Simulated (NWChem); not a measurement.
# C2H7N (ethanamine) at HF/6-311G(d,p)

We compute a structure relaxation of C2H7N (ethanamine). 

Program for the calculation: NWChem 7.3.0.

### Step 1. The system as given

The species is C2H7N (10 atoms), meant as a singlet with charge 0. As SMILES, `CCN`. The shape is that of a PBE0-D4/def2-TZVP optimisation. This is one conformer, not always the lowest. The run starts from this shape.

Bond lengths: C1–C2 1.521 Å, C2–N3 1.454 Å, C1–H4 1.094 Å, C1–H5 1.094 Å, C1–H6 1.094 Å, C2–H7 1.095 Å, C2–H8 1.095 Å, N3–H9 1.013 Å, N3–H10 1.013 Å. Some angles: C1–C2–N3 115.8°, C1–C2–H7 109.6°, C1–C2–H8 109.6°, N3–C2–H7 107.7°, N3–C2–H8 107.7°, C2–C1–H4 111.5°, C2–C1–H5 110.9°, C2–C1–H6 110.9°, C2–N3–H9 110.3°, C2–N3–H10 110.3°.

### Step 2. A geometry optimisation at HF/6-311G(d,p)

Input file job.nw:

```
start job
title "C2H7N optimise"
memory total 2200 mb
geometry
   C    -0.786000    0.493000   -0.521100
   C     0.079100   -0.652700   -0.018000
   N     1.196800   -0.274900    0.831400
   H    -1.603400    0.130900   -1.151600
   H    -0.194800    1.198600   -1.112400
   H    -1.227000    1.045500    0.313900
   H     0.480900   -1.211500   -0.869300
   H    -0.539300   -1.362800    0.540400
   H     0.864200    0.221000    1.650200
   H     1.812700    0.361800    0.339500
end
basis spherical bse
   C library 6-311G**
   N library 6-311G**
   H library 6-311G**
end
scf
   thresh 1e-08
   maxiter 80
   noprint "final vectors analysis"
end
driver
   tight
   maxiter 40
end
task scf optimize
```

Launch:

```console
$ nwchem job.nw > job.out
```

What it wrote:

```text
Northwest Computational Chemistry Package (NWChem) 7.3.0
             --------------------------------------------------------

           Job information
           ---------------

    nwchem branch   = 7.3.0
    use scalapack   = T
    input           = job.nw
    prefix          = job.
    data base       = ./job.db
    status          = startup
    nproc           =        1

           Memory information
           ------------------

    heap     =     72089594 doubles =      550.0 Mbytes
    stack    =     72089599 doubles =      550.0 Mbytes
    global   =    144179200 doubles =     1100.0 Mbytes (distinct from heap & stack)
    total    =    288358393 doubles =     2200.0 Mbytes
    verify   = yes
    hardfail = no

           Directory information
           ---------------------

  0 permanent = .
  0 scratch   = .

                                NWChem Input Module
                                -------------------

                                  C2H7N optimise
                                  --------------

 Scaling coordinates for geometry "geometry" by  1.889725989
 (inverse scale =  0.529177249)

 CS  symmetry detected

          ------
          auto-z
          ------
  no constraints, skipping    0.0000000000000000
  no constraints, skipping    0.0000000000000000

                             Geometry "geometry" -> ""
                             -------------------------

 Output coordinates in angstroms (scale by  1.889725989 to convert to a.u.)

  No.       Tag          Charge          X              Y              Z
 ---- ---------------- ---------- -------------- -------------- --------------
    1 C                    6.0000     0.25044883    -1.23270774     0.00000000
    2 C                    6.0000    -0.56813430     0.04950042     0.00000000
    3 N                    7.0000     0.19529278     1.28669304     0.00000000
[... 6 lines of this table left out ...]
   10 H                    1.0000     0.80017891     1.32655614     0.81200544

      Atomic Mass
      -----------

      C                 12.000000
      N                 14.003070
      H                  1.007825

 Effective nuclear repulsion energy (a.u.)      83.0578141001

            Nuclear Dipole moment (a.u.)
            ----------------------------
        X                 Y               Z
 ---------------- ---------------- ----------------
     0.0000000000    -0.0000000000     0.0000000000

      Symmetry information
      --------------------

 Group name             Cs
 Group number              2
 Group order               2
 No. of unique centers     7

      Symmetry unique atoms

     1    2    3    4    5    7    9

                                Z-matrix (autoz)
                                --------

 Units are Angstrom for bonds and degrees for angles

      Type          Name      I     J     K     L     M      Value
      ----------- --------  ----- ----- ----- ----- ----- ----------
    1 Stretch                  1     2                       1.52123
    2 Stretch                  1     4                       1.09398
    3 Stretch                  1     5                       1.09407
    4 Stretch                  1     6                       1.09407
    5 Stretch                  2     3                       1.45378
    6 Stretch                  2     7                       1.09473
    7 Stretch                  2     8                       1.09473
    8 Stretch                  3     9                       1.01333
    9 Stretch                  3    10                       1.01333
   10 Bend                     1     2     3               115.76792
   11 Bend                     1     2     7               109.63211
   12 Bend                     1     2     8               109.63211
   13 Bend                     2     1     4               111.48339
   14 Bend                     2     1     5               110.92579
   15 Bend                     2     1     6               110.92579
   16 Bend                     2     3     9               110.30069
   17 Bend                     2     3    10               110.30069
   18 Bend                     3     2     7               107.74795
   19 Bend                     3     2     8               107.74795
   20 Bend                     4     1     5               107.80543
   21 Bend                     4     1     6               107.80543
   22 Bend                     5     1     6               107.73443
   23 Bend                     7     2     8               105.83593
   24 Bend                     9     3    10               106.51404
   25 Torsion                  1     2     3     9          58.69333
   26 Torsion                  1     2     3    10         -58.69333
   27 Torsion                  3     2     1     4         180.00000
   28 Torsion                  3     2     1     5          59.84663
   29 Torsion                  3     2     1     6         -59.84663
   30 Torsion                  4     1     2     7          57.88797
   31 Torsion                  4     1     2     8         -57.88797
   32 Torsion                  5     1     2     7         -62.26540
   33 Torsion                  5     1     2     8        -178.04134
   34 Torsion                  6     1     2     7         178.04134
   35 Torsion                  6     1     2     8          62.26540
   36 Torsion                  7     2     3     9        -178.19831
   37 Torsion                  7     2     3    10          64.41503
   38 Torsion                  8     2     3     9         -64.41503
   39 Torsion                  8     2     3    10         178.19831

[... 189 lines left out ...]
 1-e energy   =    -341.897730
[... 26 lines left out ...]
 Final Fock-matrix accuracy:          1.000E-10
[... 16 lines left out ...]
      Two-electron energy =    127.849713083300
[... 107 lines left out ...]
@ ---- ---------------- -------- -------- -------- -------- -------- --------
[... 82 lines left out ...]
 Final Fock-matrix accuracy:          1.000E-10
[... 14 lines left out ...]
      Two-electron energy =    128.040712058811
[... 80 lines left out ...]
     step= 1.00 grad=-1.1D-03 hess= 6.5D-04 energy=   -134.289732 mode=downhill
[... 111 lines left out ...]
 Convergence threshold     :          1.000E-08
[... 14 lines left out ...]
      One-electron energy =   -345.529692676401
[... 20 lines left out ...]
             Final eigenvalues
[... 170 lines left out ...]
 Final Fock-matrix accuracy:          1.000E-10
[... 13 lines left out ...]
      Two-electron energy =    127.984643004936
[... 80 lines left out ...]
     step= 1.00 grad=-3.7D-05 hess= 1.6D-05 energy=   -134.289777 mode=downhill
[... 111 lines left out ...]
 Convergence threshold     :          1.000E-08
[... 14 lines left out ...]
      One-electron energy =   -345.477317663921
[... 20 lines left out ...]
             Final eigenvalues
[... 170 lines left out ...]
 Final Fock-matrix accuracy:          1.000E-10
[... 13 lines left out ...]
      Two-electron energy =    127.971409590356
[... 80 lines left out ...]
     step= 1.00 grad=-6.7D-06 hess= 1.8D-06 energy=   -134.289783 mode=downhill
[... 111 lines left out ...]
 Convergence threshold     :          1.000E-08
[... 14 lines left out ...]
      One-electron energy =   -345.436816070308
[... 20 lines left out ...]
             Final eigenvalues
[... 170 lines left out ...]
 Final Fock-matrix accuracy:          1.000E-10
[... 13 lines left out ...]
      Two-electron energy =    127.972622844721
[... 80 lines left out ...]
     step= 1.00 grad=-9.6D-07 hess= 3.0D-07 energy=   -134.289785 mode=downhill
[... 111 lines left out ...]
 Convergence threshold     :          1.000E-08
[... 14 lines left out ...]
      One-electron energy =   -345.468796637904
[... 20 lines left out ...]
             Final eigenvalues
[... 165 lines left out ...]
 Final Fock-matrix accuracy:          1.000E-10
[... 13 lines left out ...]
      Two-electron energy =    127.976840030606
[... 80 lines left out ...]
     step= 1.00 grad=-1.9D-07 hess= 7.8D-08 energy=   -134.289785 mode=downhill
[... 106 lines left out ...]
 Convergence threshold     :          1.000E-08
[... 14 lines left out ...]
      One-electron energy =   -345.464609986134
[... 20 lines left out ...]
             Final eigenvalues
[... 166 lines left out ...]
 Final Fock-matrix accuracy:          1.000E-10
[... 13 lines left out ...]
      Two-electron energy =    127.976028882734
[... 80 lines left out ...]
     step= 1.00 grad=-2.6D-08 hess= 7.6D-09 energy=   -134.289785 mode=accept
[... 82 lines left out ...]
         Total SCF energy =   -134.289784833365
[... 108 lines left out ...]
 Final Fock-matrix accuracy:          1.000E-10
[... 13 lines left out ...]
      Two-electron energy =    127.976011268114
[... 80 lines left out ...]
     step= 1.00 grad=-1.0D-08 hess= 4.7D-09 energy=   -134.289785 mode=accept
[... 82 lines left out ...]
         Total SCF energy =   -134.289784839073
[... 108 lines left out ...]
 Final Fock-matrix accuracy:          1.000E-10
[... 12 lines left out ...]
      Two-electron energy =    127.976086199196
[... 80 lines left out ...]
     step= 1.00 grad=-3.8D-10 hess= 8.0D-11 energy=   -134.289785 mode=accept
[... 82 lines left out ...]
         Total SCF energy =   -134.289784839371
[... 20 lines left out ...]
                 ----------------------------------------
                 |  Time  |  1-e(secs)   |  2-e(secs)   |
                 ----------------------------------------
                 |  CPU   |       0.01   |       2.60   |
                 ----------------------------------------
                 |  WALL  |       0.01   |       2.60   |
                 ----------------------------------------
  no constraints, skipping    0.0000000000000000

  ---- ---------------- -------- -------- -------- -------- -------- --------
@    8    -134.28978484 -3.0D-10  0.00000  0.00000  0.00001  0.00002    158.3
                                     ok       ok       ok       ok

                                Z-matrix (autoz)
                                --------

 Units are Angstrom for bonds and degrees for angles

      Type          Name      I     J     K     L     M      Value     Gradient
      ----------- --------  ----- ----- ----- ----- ----- ---------- ----------
    1 Stretch                  1     2                       1.52819   -0.00000
    2 Stretch                  1     4                       1.08721    0.00000
    3 Stretch                  1     5                       1.08761    0.00000
[... 35 lines of this table left out ...]
   39 Torsion                  8     2     3    10         177.93736   -0.00000

      ----------------------
      Optimization converged
      ----------------------

  ---- ---------------- -------- -------- -------- -------- -------- --------
@    8    -134.28978484 -3.0D-10  0.00000  0.00000  0.00001  0.00002    158.3
                                     ok       ok       ok       ok

                                Z-matrix (autoz)
                                --------

 Units are Angstrom for bonds and degrees for angles

      Type          Name      I     J     K     L     M      Value     Gradient
      ----------- --------  ----- ----- ----- ----- ----- ---------- ----------
    1 Stretch                  1     2                       1.52819   -0.00000
    2 Stretch                  1     4                       1.08721    0.00000
    3 Stretch                  1     5                       1.08761    0.00000
[... 35 lines of this table left out ...]
   39 Torsion                  8     2     3    10         177.93736   -0.00000

                         Geometry "geometry" -> "geometry"
                         ---------------------------------

 Output coordinates in angstroms (scale by  1.889725989 to convert to a.u.)

  No.       Tag          Charge          X              Y              Z
 ---- ---------------- ---------- -------------- -------------- --------------
    1 C                    6.0000     0.25231221    -1.23738993     0.00000000
    2 C                    6.0000    -0.57027341     0.05052236     0.00000000
    3 N                    7.0000     0.20007796     1.28458474     0.00000000
[... 6 lines of this table left out ...]
   10 H                    1.0000     0.79387887     1.33135310     0.80435135

      Atomic Mass
      -----------

      C                 12.000000
      N                 14.003070
      H                  1.007825

 Effective nuclear repulsion energy (a.u.)      83.1978199335

            Nuclear Dipole moment (a.u.)
            ----------------------------
        X                 Y               Z
 ---------------- ---------------- ----------------
     0.0516508194    -0.0584891258     0.0000000000

      Symmetry information
      --------------------

 Group name             Cs
 Group number              2
 Group order               2
 No. of unique centers     7

      Symmetry unique atoms

     1    2    3    4    5    7    9

                Final and change from initial internal coordinates
                --------------------------------------------------

                                Z-matrix (autoz)
                                --------

 Units are Angstrom for bonds and degrees for angles

      Type          Name      I     J     K     L     M      Value       Change
      ----------- --------  ----- ----- ----- ----- ----- ---------- ----------
    1 Stretch                  1     2                       1.52819    0.00696
    2 Stretch                  1     4                       1.08721   -0.00677
    3 Stretch                  1     5                       1.08761   -0.00646
[... 35 lines of this table left out ...]
   39 Torsion                  8     2     3    10         177.93736   -0.26095

 ==============================================================================
                                internuclear distances
 ------------------------------------------------------------------------------
       center one      |      center two      | atomic units |  angstroms
 ------------------------------------------------------------------------------
    2 C                |   1 C                |     2.88786  |     1.52819
    3 N                |   2 C                |     2.74911  |     1.45477
    4 H                |   1 C                |     2.05453  |     1.08721
[... 5 lines of this table left out ...]
   10 H                |   3 N                |     1.89140  |     1.00088
 ------------------------------------------------------------------------------
                         number of included internuclear distances:          9
 ==============================================================================

 ==============================================================================
                                 internuclear angles
 ------------------------------------------------------------------------------
        center 1       |       center 2       |       center 3       |  degrees
 ------------------------------------------------------------------------------
    2 C                |   1 C                |   4 H                |   111.17
    2 C                |   1 C                |   5 H                |   110.94
    2 C                |   1 C                |   6 H                |   110.94
    4 H                |   1 C                |   5 H                |   107.91
    4 H                |   1 C                |   6 H                |   107.91
    5 H                |   1 C                |   6 H                |   107.83
    1 C                |   2 C                |   3 N                |   115.46
    1 C                |   2 C                |   7 H                |   109.55
    1 C                |   2 C                |   8 H                |   109.55
    3 N                |   2 C                |   7 H                |   107.81
    3 N                |   2 C                |   8 H                |   107.81
    7 H                |   2 C                |   8 H                |   106.25
    2 C                |   3 N                |   9 H                |   110.72
    2 C                |   3 N                |  10 H                |   110.72
    9 H                |   3 N                |  10 H                |   106.96
 ------------------------------------------------------------------------------
                            number of included internuclear angles:         15
 ==============================================================================

 Task  times  cpu:      158.2s     wall:      158.2s
 Total times  cpu:      158.3s     wall:      158.3s
```

Wall time 2.7 min (1 thread of Intel Xeon Platinum 8259CL at 2.50GHz (Skylake/Cascade Lake), shared host); peak memory 0.1 GiB.

Steps, from the record of the run:

```tsv
step	energy from the first frame kept (eV)
0	0.0000
1	-0.0119
2	-0.0125
3	-0.0126
4	-0.0127
5	-0.0127
6	-0.0127
7	-0.0127
8	-0.0127
```

After the run. Bond lengths: C1–C2 1.528 Å, C2–N3 1.455 Å, C1–H4 1.087 Å, C1–H5 1.088 Å, C1–H6 1.088 Å, C2–H7 1.086 Å, C2–H8 1.086 Å, N3–H9 1.001 Å, N3–H10 1.001 Å. Some angles: C1–C2–N3 115.5°, C1–C2–H7 109.5°, C1–C2–H8 109.5°, N3–C2–H7 107.8°, N3–C2–H8 107.8°, C2–C1–H4 111.2°, C2–C1–H5 110.9°, C2–C1–H6 110.9°, C2–N3–H9 110.7°, C2–N3–H10 110.7°.

### Step 3. Outcome

At HF/6-311G**:

```
               quantity          value
total energy at the end  -134.28978 Eh
          dipole moment         1.35 D
```

**Reading.** At the final geometry: Bond lengths: C1–C2 1.528 Å, C2–N3 1.455 Å, C1–H4 1.087 Å, C1–H5 1.088 Å, C1–H6 1.088 Å, C2–H7 1.086 Å, C2–H8 1.086 Å, N3–H9 1.001 Å, N3–H10 1.001 Å. Some angles: C1–C2–N3 115.5°, C1–C2–H7 109.5°, C1–C2–H8 109.5°, N3–C2–H7 107.8°, N3–C2–H8 107.8°, C2–C1–H4 111.2°, C2–C1–H5 110.9°, C2–C1–H6 110.9°, C2–N3–H9 110.7°, C2–N3–H10 110.7°. The optimisation took 9 steps and changed the energy by -0.013 eV. Mulliken charges run from -0.49 on N3 to +0.18 on H9; they depend strongly on the basis.
